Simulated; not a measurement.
The input, for the program:

```yaml
crystal:
  periodic: [false, false, false]
  atoms:
    - {symbol: Ge, position_ang: [0.000000, 0.009571, 1.694145]}
    - {symbol: O, position_ang: [0.000000, -0.441603, -0.007946]}
    - {symbol: Ge, position_ang: [0.000000, 0.066305, -1.720390]}
    - {symbol: H, position_ang: [0.000000, 1.541486, 2.017516]}
basis:
  gaussian: {orbitals: STO-3G}
magnetization: {spin_polarized: false, initial_magnetization: 5}
correlation: {method: fci, electrons: outside_noble_gas}
```

```sh
$ dft run in.yaml --threads 1 --pin off --events-out ev --progress --plain --max-ram 2393MiB
```

(1) Roughly how long does this take on 1 thread of Arm Neoverse V1, shared host, and how much host memory?

```
562 factors; integrals over basis functions are off by at most 3.6e-8 eV
mean field evaluation 1: about -113679.1985 eV, gradient 1.3e1 eV
mean field evaluation 2: about -113679.2732 eV, gradient 1.3e1 eV
mean field evaluation 4: about -113680.5125 eV, gradient 2.9e0 eV
mean field evaluation 8: about -113680.6811 eV, gradient 1.1e-1 eV
mean field evaluation 16: about -113680.5539 eV, gradient 2.7e0 eV
mean field evaluation 32: about -113675.2929 eV, gradient 2.6e1 eV
mean field evaluation 64: about -113680.6316 eV, gradient 3.8e-5 eV
mean field evaluation 96: about -113680.6208 eV, gradient 4.6e-1 eV
mean field -113680.68059897 eV, -4177.6879564791 hartree, gradient 1.3e-6 eV, S^2 8.750000; 9 other end points of the search recorded, 0 dependent functions left out
mean field evaluation 128: about -113680.6765 eV, gradient 1.4e-2 eV
mean field evaluation 160: about -113680.6987 eV, gradient 1.5e-2 eV
mean field evaluation 192: about -113680.3840 eV, gradient 5.4e0 eV
determinant -113680.68059897 eV, -4177.6879564791 hartree, with singles and doubles -113683.06039803 eV, -4177.7754124816 hartree
determinant -113680.63111022 eV, -4177.6861378012 hartree, with singles and doubles -113682.70774565 eV, -4177.7624527457 hartree
determinant -113680.62603821 eV, -4177.6859514083 hartree, with singles and doubles -113682.31390533 eV, -4177.7479793808 hartree
determinant -113680.68059897 eV, -4177.6879564791 hartree, with singles and doubles -113683.07238588 eV, -4177.7758530269 hartree
determinant -113680.63111022 eV, -4177.6861378012 hartree, with singles and doubles -113683.01946013 eV, -4177.7739080415 hartree
29 core orbitals not correlated, not the lowest: weight in the atoms' cores, before any rotation towards them, 0.697 or more for the frozen orbitals, at most 0.518 for the correlated occupied ones
reference -113680.68059897 eV, -4177.6879564791 hartree; 10, 5 occupied and 3, 8 virtual orbitals, 562 factors
state -113683.19461845 eV, -4177.7803449911 hartree
Total energy: -113683.19461845 eV, -4177.7803449911 hartree
```

## Answers

(1) 9.5 s wall and 0.13 GiB.
